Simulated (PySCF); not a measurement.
Species: nitroaniline, C6H6N2O2.
Numbering: `[NH2:1][c:2]1[cH:3][cH:4][c:5]([N+:6](=[O:7])[O-:8])[cH:9][cH:10]1` (hydrogens: H11, H12 on N1; H13 on C3; H14 on C4; H15 on C9; H16 on C10)

Level: wB97X-D/def2-SVPD in PySCF, non-relativistic, on one gas-phase PBE0-D3(BJ)/def2-SVP geometry that isn't relaxed in the solvent. The solvent is an IEF-PCM continuum (cavity from Bondi-type radii × 1.2), and excitations are vertical TDDFT with non-equilibrium linear response and a frozen core. Only the electrostatic response of the medium enters.

Gas-phase singlets (H = HOMO, L = LUMO):

```json
{"state": "S1", "E (eV)": "4.124", "λ (nm)": "301", "f": "0.000", "leading configuration": "H-2→L 92%"}
{"state": "S2", "E (eV)": "4.435", "λ (nm)": "280", "f": "0.390", "leading configuration": "H→L 94%"}
{"state": "S3", "E (eV)": "4.654", "λ (nm)": "266", "f": "0.000", "leading configuration": "H-4→L 92%"}
{"state": "S4", "E (eV)": "4.814", "λ (nm)": "258", "f": "0.005", "leading configuration": "H→L+1 63%"}
{"state": "S5", "E (eV)": "5.594", "λ (nm)": "222", "f": "0.077", "leading configuration": "H-1→L 66%"}
```

**Question.** What are the lowest 5 singlets in chloroform (ε = 4.711)?

**Answer.** 
| state | E (eV) | λ (nm) | f | leading configuration | change by rank (eV) |
| --- | --- | --- | --- | --- | --- |
| S1 | 4.012 | 309 | 0.517 | H→L 95% | -0.112 |
| S2 | 4.242 | 292 | 0.000 | H-2→L 93% | -0.193 |
| S3 | 4.710 | 263 | 0.002 | H→L+1 50% | +0.056 |
| S4 | 4.757 | 261 | 0.001 | H-3→L 94% | -0.057 |
| S5 | 5.286 | 235 | 0.105 | H-1→L 52% | -0.308 |

**Question.** What are the lowest 5 singlets in dimethylsulfoxide (ε = 46.83)?

**Answer.** 
| state | E (eV) | λ (nm) | f | leading configuration | change by rank (eV) |
| --- | --- | --- | --- | --- | --- |
| S1 | 3.890 | 319 | 0.531 | H→L 95% | -0.234 |
| S2 | 4.290 | 289 | 0.000 | H-2→L 94% | -0.145 |
| S3 | 4.662 | 266 | 0.001 | H-1→L 55% | +0.008 |
| S4 | 4.801 | 258 | 0.001 | H-3→L 94% | -0.013 |
| S5 | 5.198 | 239 | 0.102 | H→L+1 54% | -0.396 |

**Question.** The ground-state energy changes by -0.485 eV from gas to dimethylsulfoxide. By how much does the total energy of gas-phase S2 change?

**Answer.** E(S2) = E(S0) + excitation energy, so it changes by -0.485 − 0.545 = -1.030 eV: it is lowered more than the ground state, which is what a red shift means. This is the vertical state, with the slow part of the continuum still set for S0.

**Question.** How do the frontier levels move from gas to dimethylsulfoxide?

**Answer.** 
| orbital | gas (eV) | solvent (eV) | change (eV) |
| --- | --- | --- | --- |
| LUMO+2 | 1.95 | 2.22 | +0.27 |
| LUMO+1 | 0.93 | 1.14 | +0.21 |
| LUMO | -0.45 | -0.71 | -0.26 |
| HOMO | -8.43 | -8.14 | +0.29 |
| HOMO-1 | -9.79 | -9.63 | +0.16 |
| HOMO-2 | -10.34 | -10.79 | -0.45 |
| HOMO-3 | -10.81 | -11.24 | -0.43 |

The HOMO–LUMO gap goes from 7.97 to 7.43 eV. Rows go by rank; for LUMO+2 the atom shares or the degeneracy differ between the runs, so the row needn't follow one orbital.

Time: 59 s; peak memory 1.3 GiB. Hardware: an Arm Neoverse V1 with one thread, shared host with 32 logical CPUs at a one-minute load of 15. This is the whole response run at wB97X-D/def2-SVPD in dimethylsulfoxide, SCF included.

Conformer computed: `[NH2:1][c:2]1[cH:3][cH:4][c:5]([N+:6](=[O:7])[O-:8])[cH:9][cH:10]1`: C4–C5–N6–O7 180°, H–N1–C2–C3 -170°, H–N1–C2–C3 -11°.

The pairwise dispersion term of wB97X-D wasn't added to the energies; at a given geometry it leaves orbitals and properties as they are.
